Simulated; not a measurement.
# H2N2Si: relaxing the atoms, batch in weak fields and harmonic vibrations

Aim: for H2N2Si, 3 runs in a chain (relaxing the atoms, batch in weak fields and harmonic vibrations).

Computed with an electronic-structure code (MP2 on Hartree-Fock, Gaussian basis cc-pV(T+d)Z, unless a step's input says otherwise).

## (1) The starting structure

Bond lengths: Si1–N2 1.563 Å, Si1–N3 1.572 Å, N2–H4 0.968 Å, N3–H5 0.953 Å. Angles: Si1–N2–H4 121.7°, N2–Si1–N3 177.5°, Si1–N3–H5 124.2°.

Structure file:

```xyz
5

Si    0.0162   -0.0061   -0.0053
N    -0.0107    0.0087    1.5570
N     0.0174    0.0424   -1.5768
H     0.7975    0.1146    2.0794
H    -0.0032    0.8462   -2.0887
```

## (2) Relaxing the atoms: H2N2Si

Input file input.yaml:

```yaml
relax:
  f_tol: 0.001
  max_steps: 200
crystal:
  periodic: [false, false, false]
  atoms:
    - { symbol: Si, position_ang: [0.016243, -0.006118, -0.005282] }
    - { symbol: "N", position_ang: [-0.01073, 0.008654, 1.556985] }
    - { symbol: "N", position_ang: [0.017448, 0.042388, -1.57681] }
    - { symbol: H, position_ang: [0.797506, 0.114621, 2.079399] }
    - { symbol: H, position_ang: [-0.003224, 0.846159, -2.088662] }
basis:
  gaussian: { orbitals: "cc-pV(T+d)Z.json" }
hamiltonian:
  xc: hf
correlation:
  method: mp2
```

The run is started by

```bash
$ dft run input.yaml --threads 4 --pin off --max-ram 8192MiB --backend cpu --events-out ev --progress --plain --runs-dir out
```

Standard output:

```text
Warning: RAYON_NUM_THREADS=4 ignored (pool sized by the plan → 4); use --threads N
The last accepted step is kept in <dir> (removed where the run ends without a failure and the disk answers)
Engine: dft, x86_64-unknown-linux-gnu
Functional definition: HF
  exchange = exact_x
  correlation = 0
these checks for a lower state are left out or cut short: cluster_reference
889 factors; integrals over basis functions are off by at most 5.0e-4 eV
mean field evaluation 1: about -10851.6378 eV, gradient 5.0e1 eV
mean field evaluation 2: about -10851.6385 eV, gradient 5.0e1 eV
mean field evaluation 4: about -10856.5464 eV, gradient 2.8e0 eV
mean field evaluation 8: about -10856.5959 eV, gradient 1.4e-1 eV
mean field -10856.59620296 eV, -398.9725515934 hartree, gradient 2.5e-6 eV, S^2 0.000000; 0 other end points of the search recorded, 0 dependent functions left out
7 core orbitals not correlated: weight in the atoms' cores, before any rotation towards them, 1.000 or more for the frozen orbitals, at most 0.000 for the correlated occupied ones
reference -10856.59620296 eV, -398.9725515934 hartree; 8, 8 occupied and 112, 112 virtual orbitals, 889 factors
second order -14.28675129 eV of doubles, -0.00000000 eV of singles
the calculation of the forces begins
relax step   1: F+E_penalty+E_count = -10870.88295424 eV  Δ(F+E_penalty+E_count) = +0.000e0 eV  max|allowed force component| = 2.867e0 eV/Å  Δτ_max = 0.0000 Å  (50 SCF iters, accepted)
these checks for a lower state are left out or cut short: starts, cluster_reference, orbital_swaps, neighbouring_geometries, increment
889 factors; integrals over basis functions are off by at most 5.9e-4 eV
mean field evaluation 16: about -10856.5321 eV, gradient 6.8e-1 eV
mean field -10856.53701751 eV, -398.9703765685 hartree, gradient 1.8e-6 eV, S^2 0.000000; 0 other end points of the search recorded, 0 dependent functions left out
7 core orbitals not correlated: weight in the atoms' cores, before any rotation towards them, 1.000 or more for the frozen orbitals, at most 0.000 for the correlated occupied ones
reference -10856.53701751 eV, -398.9703765685 hartree; 8, 8 occupied and 112, 112 virtual orbitals, 889 factors
second order -14.48033020 eV of doubles, -0.00000000 eV of singles
the calculation of the forces begins
relax step   2: F+E_penalty+E_count = -10871.01734771 eV  Δ(F+E_penalty+E_count) = -1.344e-1 eV  max|allowed force component| = 1.572e0 eV/Å  Δτ_max = 0.1960 Å  (48 SCF iters, accepted)
these checks for a lower state are left out or cut short: starts, cluster_reference, orbital_swaps, neighbouring_geometries, increment
889 factors; integrals over basis functions are off by at most 7.2e-4 eV
mean field evaluation 32: about -10856.4033 eV, gradient 1.5e-6 eV
mean field -10856.40332936 eV, -398.9654636193 hartree, gradient 1.5e-6 eV, S^2 0.000000; 0 other end points of the search recorded, 0 dependent functions left out
7 core orbitals not correlated: weight in the atoms' cores, before any rotation towards them, 1.000 or more for the frozen orbitals, at most 0.000 for the correlated occupied ones
reference -10856.40332936 eV, -398.9654636193 hartree; 8, 8 occupied and 112, 112 virtual orbitals, 889 factors
second order -14.63485374 eV of doubles, -0.00000000 eV of singles
the calculation of the forces begins
relax step   3: F+E_penalty+E_count = -10871.03818310 eV  Δ(F+E_penalty+E_count) = -2.084e-2 eV  max|allowed force component| = 2.053e0 eV/Å  Δτ_max = 0.1484 Å  (48 SCF iters, accepted)
these checks for a lower state are left out or cut short: starts, cluster_reference, orbital_swaps, neighbouring_geometries, increment
889 factors; integrals over basis functions are off by at most 5.7e-4 eV
mean field -10856.65066874 eV, -398.9745531742 hartree, gradient 1.6e-6 eV, S^2 0.000000; 0 other end points of the search recorded, 0 dependent functions left out
7 core orbitals not correlated: weight in the atoms' cores, before any rotation towards them, 1.000 or more for the frozen orbitals, at most 0.000 for the correlated occupied ones
reference -10856.65066874 eV, -398.9745531742 hartree; 8, 8 occupied and 112, 112 virtual orbitals, 889 factors
second order -14.39250832 eV of doubles, -0.00000000 eV of singles
the calculation of the forces begins
relax step   4: F+E_penalty+E_count = -10871.04317706 eV  Δ(F+E_penalty+E_count) = -4.994e-3 eV  max|allowed force component| = 8.666e-1 eV/Å  Δτ_max = 0.1945 Å  (47 SCF iters, accepted)
these checks for a lower state are left out or cut short: starts, cluster_reference, orbital_swaps, neighbouring_geometries, increment
889 factors; integrals over basis functions are off by at most 5.9e-4 eV
mean field -10856.66338368 eV, -398.9750204395 hartree, gradient 1.7e-6 eV, S^2 0.000000; 0 other end points of the search recorded, 0 dependent functions left out
7 core orbitals not correlated: weight in the atoms' cores, before any rotation towards them, 1.000 or more for the frozen orbitals, at most 0.000 for the correlated occupied ones
reference -10856.66338368 eV, -398.9750204395 hartree; 8, 8 occupied and 112, 112 virtual orbitals, 889 factors
second order -14.49637317 eV of doubles, -0.00000000 eV of singles
the calculation of the forces begins
relax step   5: F+E_penalty+E_count = -10871.15975685 eV  Δ(F+E_penalty+E_count) = -1.166e-1 eV  max|allowed force component| = 2.268e-1 eV/Å  Δτ_max = 0.2000 Å  (49 SCF iters, accepted)
these checks for a lower state are left out or cut short: starts, cluster_reference, orbital_swaps, neighbouring_geometries, increment
889 factors; integrals over basis functions are off by at most 5.2e-4 eV
mean field -10856.66517702 eV, -398.9750863437 hartree, gradient 1.7e-6 eV, S^2 0.000000; 0 other end points of the search recorded, 0 dependent functions left out
7 core orbitals not correlated: weight in the atoms' cores, before any rotation towards them, 1.000 or more for the frozen orbitals, at most 0.000 for the correlated occupied ones
reference -10856.66517702 eV, -398.9750863437 hartree; 8, 8 occupied and 112, 112 virtual orbitals, 889 factors
second order -14.51981613 eV of doubles, -0.00000000 eV of singles
the calculation of the forces begins
mean field evaluation 64: about -10856.6652 eV, gradient 1.7e-6 eV
relax step   6: F+E_penalty+E_count = -10871.18499315 eV  Δ(F+E_penalty+E_count) = -2.524e-2 eV  max|allowed force component| = 1.934e-1 eV/Å  Δτ_max = 0.1251 Å  (48 SCF iters, accepted)
these checks for a lower state are left out or cut short: starts, cluster_reference, orbital_swaps, neighbouring_geometries, increment
889 factors; integrals over basis functions are off by at most 5.4e-4 eV
mean field -10856.64824031 eV, -398.9744639311 hartree, gradient 2.5e-6 eV, S^2 0.000000; 0 other end points of the search recorded, 0 dependent functions left out
7 core orbitals not correlated: weight in the atoms' cores, before any rotation towards them, 1.000 or more for the frozen orbitals, at most 0.000 for the correlated occupied ones
reference -10856.64824031 eV, -398.9744639311 hartree; 8, 8 occupied and 112, 112 virtual orbitals, 889 factors
second order -14.53661254 eV of doubles, -0.00000000 eV of singles
the calculation of the forces begins
relax step   7: F+E_penalty+E_count = -10871.18485285 eV  Δ(F+E_penalty+E_count) = +1.403e-4 eV  max|allowed force component| = 3.564e-2 eV/Å  Δτ_max = 0.0416 Å  (41 SCF iters, rejected (line search))
these checks for a lower state are left out or cut short: starts, cluster_reference, orbital_swaps, neighbouring_geometries, increment
889 factors; integrals over basis functions are off by at most 5.3e-4 eV
mean field -10856.67404086 eV, -398.9754120836 hartree, gradient 1.8e-6 eV, S^2 0.000000; 0 other end points of the search recorded, 0 dependent functions left out
7 core orbitals not correlated: weight in the atoms' cores, before any rotation towards them, 1.000 or more for the frozen orbitals, at most 0.000 for the correlated occupied ones
reference -10856.67404086 eV, -398.9754120836 hartree; 8, 8 occupied and 112, 112 virtual orbitals, 889 factors
second order -14.51301101 eV of doubles, -0.00000000 eV of singles
the calculation of the forces begins
relax step   8: F+E_penalty+E_count = -10871.18705187 eV  Δ(F+E_penalty+E_count) = -2.059e-3 eV  max|allowed force component| = 6.434e-2 eV/Å  Δτ_max = 0.0132 Å  (42 SCF iters, accepted)
these checks for a lower state are left out or cut short: starts, cluster_reference, orbital_swaps, neighbouring_geometries, increment
889 factors; integrals over basis functions are off by at most 5.4e-4 eV
mean field -10856.66588556 eV, -398.9751123820 hartree, gradient 1.7e-6 eV, S^2 0.000000; 0 other end points of the search recorded, 0 dependent functions left out
7 core orbitals not correlated: weight in the atoms' cores, before any rotation towards them, 1.000 or more for the frozen orbitals, at most 0.000 for the correlated occupied ones
reference -10856.66588556 eV, -398.9751123820 hartree; 8, 8 occupied and 112, 112 virtual orbitals, 889 factors
second order -14.52156591 eV of doubles, -0.00000000 eV of singles
the calculation of the forces begins
relax step   9: F+E_penalty+E_count = -10871.18745148 eV  Δ(F+E_penalty+E_count) = -3.996e-4 eV  max|allowed force component| = 9.965e-3 eV/Å  Δτ_max = 0.0102 Å  (41 SCF iters, accepted)
these checks for a lower state are left out or cut short: starts, cluster_reference, orbital_swaps, neighbouring_geometries, increment
889 factors; integrals over basis functions are off by at most 5.4e-4 eV
mean field evaluation 96: about -10856.6651 eV, gradient 1.2e-5 eV
mean field -10856.66510458 eV, -398.9750836814 hartree, gradient 1.6e-6 eV, S^2 0.000000; 0 other end points of the search recorded, 0 dependent functions left out
7 core orbitals not correlated: weight in the atoms' cores, before any rotation towards them, 1.000 or more for the frozen orbitals, at most 0.000 for the correlated occupied ones
reference -10856.66510458 eV, -398.9750836814 hartree; 8, 8 occupied and 112, 112 virtual orbitals, 889 factors
second order -14.52236231 eV of doubles, -0.00000000 eV of singles
the calculation of the forces begins
relax step  10: F+E_penalty+E_count = -10871.18746689 eV  Δ(F+E_penalty+E_count) = -1.542e-5 eV  max|allowed force component| = 2.742e-3 eV/Å  Δτ_max = 0.0030 Å  (41 SCF iters, accepted)
these checks for a lower state are left out or cut short: starts, cluster_reference, orbital_swaps, neighbouring_geometries, increment
889 factors; integrals over basis functions are off by at most 5.4e-4 eV
mean field -10856.66520228 eV, -398.9750872719 hartree, gradient 1.4e-6 eV, S^2 0.000000; 0 other end points of the search recorded, 0 dependent functions left out
7 core orbitals not correlated: weight in the atoms' cores, before any rotation towards them, 1.000 or more for the frozen orbitals, at most 0.000 for the correlated occupied ones
reference -10856.66520228 eV, -398.9750872719 hartree; 8, 8 occupied and 112, 112 virtual orbitals, 889 factors
second order -14.52226684 eV of doubles, -0.00000000 eV of singles
the calculation of the forces begins
relax step  11: F+E_penalty+E_count = -10871.18746912 eV  Δ(F+E_penalty+E_count) = -2.229e-6 eV  max|allowed force component| = 4.698e-4 eV/Å  Δτ_max = 0.0010 Å  (33 SCF iters, accepted)
these checks for a lower state are left out or cut short: cluster_reference
889 factors; integrals over basis functions are off by at most 5.4e-4 eV
mean field -10856.66520228 eV, -398.9750872719 hartree, gradient 1.4e-6 eV, S^2 0.000000; 1 other end points of the search recorded, 0 dependent functions left out
7 core orbitals not correlated: weight in the atoms' cores, before any rotation towards them, 1.000 or more for the frozen orbitals, at most 0.000 for the correlated occupied ones
reference -10856.66520228 eV, -398.9750872719 hartree; 8, 8 occupied and 112, 112 virtual orbitals, 889 factors
second order -14.52226684 eV of doubles, -0.00000000 eV of singles
the calculation of the forces begins
Total energy: -10871.18746912 eV, -399.5087707347 hartree
Atom 0 at     0.173666     0.213165    -0.006704 Å, force    -0.000112    -0.000192     0.000004 eV/Å
Atom 1 at     0.008501    -0.051114     1.548620 Å, force    -0.000084     0.000104    -0.000470 eV/Å
Atom 2 at    -0.039034     0.033246    -1.568289 Å, force     0.000098    -0.000025     0.000454 eV/Å
Atom 3 at     0.744571     0.026969     2.234555 Å, force     0.000119     0.000012     0.000062 eV/Å
Atom 4 at    -0.070461     0.783438    -2.242551 Å, force    -0.000021     0.000101    -0.000050 eV/Å
Dipole moment:     0.287679     0.338164     0.004765 e Å
Checks for a lower state left out: cluster_reference
```

It took 16 s on 4 threads of Intel Xeon Platinum 8488C (Sapphire Rapids), shared host; peak memory 0.29 GiB.

The steps of the relaxation:

| step | E - E(step 1) (eV) | largest force component (eV/Å) |
| --- | --- | --- |
| 1 | 0.0000 | 2.8672 |
| 2 | -0.1344 | 1.5723 |
| 3 | -0.1552 | 2.0527 |
| 4 | -0.1602 | 0.8666 |
| 5 | -0.2768 | 0.2268 |
| 6 | -0.3020 | 0.1934 |
| 7 | -0.3019 | 0.0356 |
| 8 | -0.3041 | 0.0643 |
| 9 | -0.3045 | 0.0100 |
| 10 | -0.3045 | 0.0027 |
| 11 | -0.3045 | 0.0005 |

Step 1 is the start. Step 7 was tried and not accepted.

Before: Bond lengths: Si1–N2 1.563 Å, Si1–N3 1.572 Å, N2–H4 0.968 Å, N3–H5 0.953 Å. Angles: Si1–N2–H4 121.7°, N2–Si1–N3 177.5°, Si1–N3–H5 124.2°.

After: Bond lengths: Si1–N2 1.586 Å, Si1–N3 1.586 Å, N2–H4 1.009 Å, N3–H5 1.009 Å. Angles: Si1–N2–H4 125.3°, N2–Si1–N3 158.8°, Si1–N3–H5 125.3°.

[end of part 1 of 2]
